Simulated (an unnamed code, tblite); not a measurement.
Cost and result up the ladder for the cluster C5⁺ (the lowest doublet isomer of a short search) (5 atoms). The state is a doublet with charge 1. Geometry: PBE-D4/def2-SVP.

```csv
atom,x (Å),y (Å),z (Å)
C1,-0.001,0.000,0.001
C2,1.258,1.921,1.190
C3,0.633,0.967,0.599
C4,-0.633,-0.967,-0.599
C5,-1.257,-1.922,-1.191
```

The unnamed code on 4 threads of Arm Neoverse V2 on a shared host; xTB runs through tblite. Times are rough, summed over both states, and most runs start from the orbitals of an earlier one. RPA@PBE/def2-TZVP serves as the yardstick here, not as an exact answer. The other state is a quartet at its own geometry.

The xTB rows come from tblite. Correlated methods freeze 5 core orbitals. HOMO above LUMO, or a gap near zero within one spin, warns that the state may not be the lowest or that an electron is smeared out. The structure comes from a short search, and lower isomers may exist.

Run but left out: HF/STO-3G, HF/def2-TZVP, r2SCAN-D4/def2-TZVP, B97M-V/def2-TZVP, PBE0-D4/def2-TZVP, B2PLYP/def2-TZVP, MP2/def2-TZVP (doublet: ⟨S²⟩ 1.07 to 2.42, where a pure state has 0.75); HF/def2-TZVPP, MP2/def2-TZVPP, CCSD/def2-TZVPP, CCSD(T)/def2-TZVPP (flagged by the program: large difference).

Correlated methods converge slowly with the basis.

xTB has no spin-polarisation term.

```csv
level,functions,wall time,quartet − doublet (eV),difference from RPA@PBE/def2-TZVP (eV),remarks
GFN1-xTB,20,–,1.83,-0.23,–
GFN2-xTB,20,–,1.35,-0.70,–
revPBE-D4/def2-TZVP,155,7 s,1.20,-0.86,gap within one spin near zero (doublet)
PBE-D4/def2-TZVP (with forces),155,8.3 s,1.23,-0.82,gap within one spin near zero (doublet)
BLYP-D4/def2-TZVP,155,8.5 s,1.49,-0.56,gap within one spin near zero (doublet)
RPA@PBE/def2-TZVP,155,16 s,2.06,0.00,–
```
